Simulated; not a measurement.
The input, for the program:

```yaml
crystal:
  periodic: [false, false, false]
  atoms:
    - {symbol: Al, position_ang: [0.000000, 0.000000, -1.732100]}
    - {symbol: N, position_ang: [0.000000, 0.000000, -0.023700]}
    - {symbol: Ga, position_ang: [0.000000, 0.000000, 1.755800]}
basis:
  gaussian: {orbitals: cc-pVDZ}
total_charge: 1
magnetization: {spin_polarized: true, initial_magnetization: 6}
hamiltonian: {xc: hf, pseudopotentials: {relativity: none}}
output: {orbitals: {seedname: orbitals}}
```

```sh
$ dft run in.yaml --threads 1 --pin off --events-out ev --progress --plain --max-ram 2393MiB
```

Problem. How does this run end?

Solution. Converged. The settings were drawn as a stress test.
```
642 factors; integrals over basis functions are off by at most 3.6e-4 eV
mean field evaluation 1: about -60381.5184 eV, gradient 1.5e1 eV
mean field evaluation 2: about -60381.5321 eV, gradient 1.5e1 eV
mean field evaluation 4: about -60383.2603 eV, gradient 2.0e0 eV
mean field evaluation 8: about -60383.3375 eV, gradient 1.9e-1 eV
mean field evaluation 16: about -60384.5501 eV, gradient 3.7e-2 eV
mean field evaluation 32: about -60384.4916 eV, gradient 1.0e-1 eV
mean field evaluation 64: about -60384.4828 eV, gradient 2.4e-1 eV
mean field evaluation 96: about -60383.3351 eV, gradient 1.4e-4 eV
mean field -60384.54943126 eV, -2219.0912614812 hartree, gradient 2.6e-6 eV, S^2 12.014049; 4 other end points of the search recorded, 0 dependent functions left out
reference -60384.54943126 eV, -2219.0912614812 hartree; 28, 22 occupied and 31, 37 virtual orbitals, 642 factors
Total energy: -60384.54943126 eV, -2219.0912614812 hartree
```

Run time: the run behind this (3 atoms in its input) needed 3.8 s (wall time) on one thread of Arm Neoverse V1. The host was shared, so the time is rough. The program was a development build.
